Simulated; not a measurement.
Reading a saddle point

A first-order saddle point of BNH8O, closed shell, PBE0-D4/def2-TZVP, with one imaginary mode of 676i cm⁻¹:

```csv
atom,x (Å),y (Å),z (Å)
B1,-0.8972,-0.8470,-0.3372
H2,-0.6836,0.2814,-1.0458
H3,-0.0684,-1.6175,-0.7807
H4,-2.0392,-1.0635,-0.6788
H5,0.8950,0.4381,0.9136
O6,-0.6910,-0.5934,1.0879
H7,0.2363,0.5628,-0.6420
N8,1.2539,0.8820,0.0570
H9,-1.5125,-0.3382,1.5063
H10,1.4107,1.8729,0.1835
H11,2.0960,0.4223,-0.2638
```

Basis: def2-TZVPP and def2-QZVPP; cores frozen in the correlated methods. Extrapolation: Hartree–Fock as exp(−7.88 √X), correlation as X^−2.97.

Question: Which contacts change along the imaginary mode, and what lies on either side? (A judgement: the text doesn't fix the answer.)

Answer: The calculation gives: The step is BH₃ + H₂O + NH₃ → BH₃O ([BH2][OH]) + NH₃ + H₂, with the molecules in contact on both sides. Shortening one way: B1–O6, H2–H7, H5–N8; lengthening the same way: B1–H2, H5–O6, H7–N8.
```json
{"pair": "B1–O6", "one side (Å)": "1.62", "saddle (Å)": "1.46", "other side (Å)": "1.35"}
{"pair": "H2–H7", "one side (Å)": "2.64", "saddle (Å)": "1.04", "other side (Å)": "0.75"}
{"pair": "H5–N8", "one side (Å)": "1.62", "saddle (Å)": "1.03", "other side (Å)": "1.01"}
{"pair": "B1–H2", "one side (Å)": "1.22", "saddle (Å)": "1.35", "other side (Å)": "3.08"}
{"pair": "H5–O6", "one side (Å)": "1.02", "saddle (Å)": "1.90", "other side (Å)": "2.34"}
{"pair": "H7–N8", "one side (Å)": "1.02", "saddle (Å)": "1.28", "other side (Å)": "2.57"}
```

Question: Which side is lower, and how far does the saddle lie above each? (An estimate is asked for; the value comes from the calculation.)

Answer: Computed: The side with B1–O6, H2–H7, H5–N8 short is lower by 17.5 kJ/mol; the saddle lies 83.0 kJ/mol above it and 65.5 kJ/mol above the other (CCSD(T) at an estimated basis limit (MP2 extrapolated from triple and quadruple zeta, plus CCSD(T) − MP2 in triple zeta); electronic energies).

The T1 diagnostic stays at or below 0.012.

The step is the kind of ligand exchange by which a precursor binds to a hydroxyl group, or is hydrolysed, in atomic layer deposition of oxides.

Labels in which every atom is bracketed show which atoms are joined, not bond orders.

For scale, one of the runs: CCSD(T)/def2-TZVPP, 205 basis functions (an equivalent command: `dft run in.yaml --threads 2`). Time: 41 s of wall clock on 2 CPU threads; the host was shared. Peak host memory: 3 GiB.
